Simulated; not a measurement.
A nudged elastic band was laid between two geometries of H + H4Si (6 atoms, charge 0, multiplicity 2).

The calculation used an electronic-structure code, UKS PBE0-D4/def2-SVP.

* movable images: 7
* climbing image: yes
* spring: 5.0 eV/Å²
* optimiser: quadratic models (default)
* start path: through a guess of the saddle point
* force threshold: 0.03 eV/Å
* iteration limit: 60
* end points: relaxed

First end point:

```xyz
6
Properties=species:S:1:pos:R:3
Si 0.000 0.000 -0.244
H 0.000 0.000 1.249
H 1.407 0.000 -0.744
H -0.703 1.218 -0.745
H -0.703 -1.218 -0.745
H 0.000 0.000 4.150
```

Last end point:

```xyz
6
Properties=species:S:1:pos:R:3
Si 0.001 0.000 -0.531
H 0.000 0.000 2.812
H 1.425 0.000 -0.979
H -0.712 1.234 -0.978
H -0.712 -1.234 -0.978
H 0.000 0.000 3.575
```

Task: What changes between the two ends?

Result: Bonds broken: Si1–H2. Bonds formed: H2–H6. H + H4Si becomes H2 + H3Si.

Task: What energy profile does the band end with?

Result: The run converged. The highest image is number 3 of 0 to 8, 2.0 kcal/mol above the first end and 13.2 kcal/mol above the last; the last end lies 11.2 kcal/mol below the first. A vibrational analysis at the climbing image gives one clearly imaginary mode, 651i cm⁻¹: a first-order saddle point.

```csv
image,path coordinate (Å),energy (kcal/mol),Si1–H2 (Å),H2–H6 (Å)
0,0.00,0.0,1.49,2.90
1,0.46,0.1,1.49,2.39
2,0.93,0.8,1.50,1.88
3,1.39,2.0,1.55,1.34
4,1.78,-5.2,1.98,0.85
5,2.17,-8.8,2.36,0.78
6,2.56,-10.4,2.69,0.77
7,2.94,-11.0,3.01,0.76
8,3.33,-11.2,3.34,0.76
```

Task: What is the geometry of the highest image?

Result: 
```xyz
6
Properties=species:S:1:pos:R:3
Si 0.001 0.000 -0.012
H 0.003 0.000 1.542
H 1.412 0.000 -0.499
H -0.706 1.223 -0.495
H -0.706 -1.223 -0.495
H -0.004 0.000 2.879
```

Task: What are the harmonic wavenumbers there?

Result: 651i, 256, 257, 874, 917, 917, 968, 968, 1510, 2234, 2251, 2251 cm⁻¹.

The run took 38 s on 1 thread of AMD EPYC 7R13 Processor (Zen 3), with other jobs on the host, peak memory 0.11 GiB.
